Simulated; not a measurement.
bcc Ba was calculated with r²SCAN (plane waves, PAW).

Numerical settings: plane-wave cutoff 600 eV, 18×18×18 k mesh, Fermi–Dirac smearing of 0.037 eV (width chosen automatically), scalar-relativistic PAW data made under PBE.

Computed at the level's own relaxed cell.

```
Ba
1.0
   -2.53464     2.53464     2.53464
    2.53464    -2.53464     2.53464
    2.53464     2.53464    -2.53464
Ba
1
Cartesian
  0.00000   0.00000   0.00000
```

Problem. Give the elastic tensor (Voigt notation, GPa, ions relaxed, in the Cartesian axes of the cell as printed).

Solution. 
```
   12.9     6.4     6.4     0.0     0.0     0.0
    6.4    12.9     6.4     0.0     0.0     0.0
    6.4     6.4    12.9     0.0     0.0     0.0
    0.0     0.0     0.0     9.4     0.0     0.0
    0.0     0.0     0.0     0.0     9.4     0.0
    0.0     0.0     0.0     0.0     0.0     9.4
```

The computed numbers hold no vibrational or temperature effects.

The program is a code for electronic structure.
